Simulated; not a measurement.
Job for the program: R-B3LYP/cc-pV(T+d)Z on SiO, a point of a bond scan (R = 1.513 Å). Files ending in .json are basis or fitting sets from the Basis Set Exchange.

Input:
```yaml
crystal:
  periodic: [false, false, false]
  atoms:
    - {symbol: Si, position_ang: [-0.00000000, -0.00000000, -0.55023826]}
    - {symbol: O, position_ang: [0.00000000, 0.00000000, 0.96291696]}
basis:
  gaussian:
    orbitals: cc-pV_T+d_Z.json
    pivot_positions_ang: [[-0.00000000, -0.00000000, -0.55023826], [0.00000000, 0.00000000, 0.96291696]]
hamiltonian:
  xc: {name: B3LYP}
scf: {lower_state_search: off}
output: {orbitals: {seedname: ./end}}
```

Output:

```
WARN dft: RAYON_NUM_THREADS=1 ignored (pool sized by the plan → 1); use --threads N
Functional definition: B3LYP
these checks for a lower state are left out or cut short: stability, starts, cluster_reference, orbital_swaps, neighbouring_geometries, increment
integrals: 0.01 GiB planned
484 factors; their error is unknown
mean field: 0.14 GiB planned
mean field evaluation 1: about -9917.0999 eV, gradient 7.1e1 eV
mean field evaluation 2: about -9796.2886 eV, gradient 2.0e2 eV
mean field evaluation 4: about -9926.2803 eV, gradient 4.4e0 eV
mean field evaluation 8: about -9926.3226 eV, gradient 2.7e-2 eV
mean field evaluation 16: about -9926.3638 eV, gradient 1.6e-6 eV
mean field -9926.36375206 eV, -364.7871395574 hartree, gradient 1.5e-6 eV, S^2 0.000000; 0 other end points of the search recorded, 0 dependent functions left out
reference -9926.36390370 eV, -364.7871451298 hartree; 11, 11 occupied and 58, 58 virtual orbitals, 484 factors
Total energy: -9926.36390370 eV, -364.7871451298 hartree
Checks for a lower state left out: stability, starts, cluster_reference, orbital_swaps, neighbouring_geometries, increment
```

Self-consistency was reached.

Cost: about 0.22 core-seconds (a rough figure).
